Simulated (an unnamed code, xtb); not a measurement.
PBE against CCSD(T) for AlH3, multiplicity 1. Each level is taken at its own relaxed geometries (xtb for GFN-FF, GFN1-xTB, GFN2-xTB; the unnamed code for the rest; where no basis is named, def2-TZVP; correlated levels with the program's default frozen cores; DFT functionals carry a dispersion term only where D3 is named; B3LYP without a tag has the VWN-RPA local term).

The structure compared is the lowest at CCSD(T) among those that both levels reach and that pass the checks made (modes over 15 cm⁻¹, clear bonding, no singlet with degenerate open orbitals and, where defined, T1 under 0.022 for singlets or 0.03 for open shells and <S²> within 0.1 of the pure value). Its geometry at CCSD(T):

```xyz
4

Al     0.0000     0.0000     0.0000
H      1.5807     0.0000     0.0000
H     -0.7904     1.3690     0.0000
H     -0.7904    -1.3690     0.0000
```
Charge 0, spin multiplicity 1.

```json
[
 {"quantity": "mean Al–H bond (Å)", "GFN-FF": "1.596", "GFN1-xTB": "1.536", "GFN2-xTB": "1.553", "B3LYP/6-31G*": "1.589", "PBE": "1.595", "MP2": "1.577", "CCSD(T)": "1.581", "PBE − CCSD(T)": "+0.015"},
 {"quantity": "highest mode (cm⁻¹)", "GFN-FF": "-", "GFN1-xTB": "1783", "GFN2-xTB": "1763", "B3LYP/6-31G*": "1947", "PBE": "1885", "MP2": "1993", "CCSD(T)": "1962", "PBE − CCSD(T)": "-77"},
 {"quantity": "harmonic zero-point energy (kcal/mol)", "GFN-FF": "-", "GFN1-xTB": "10.74", "GFN2-xTB": "10.81", "B3LYP/6-31G*": "11.59", "PBE": "11.22", "MP2": "11.94", "CCSD(T)": "11.73", "PBE − CCSD(T)": "-0.51"}
]
```

A dash: that level gave no like point that passes the checks, or, for GFN-FF, its modes and saddle points are not compared.

The ab initio and DFT runs are restricted. Only some starts were tried; other isomers or loose complexes may lie lower. Modes are matched by rank, not by symmetry. 

CCSD(T) is a level with limits of its own, so these are differences from it and not errors. Differences are taken before rounding.
GFN-FF builds its bonding topology from the geometry at which each relaxation starts.
Bonds are judged by distance (1.2 times the sum of covalent radii, 1.32 for bridging hydrogen, 1.5 where pieces are held stiffly; atoms across a flat four-ring of two O, N, S or halogen bridges, and doubly bridged s-block atoms, are not joined).
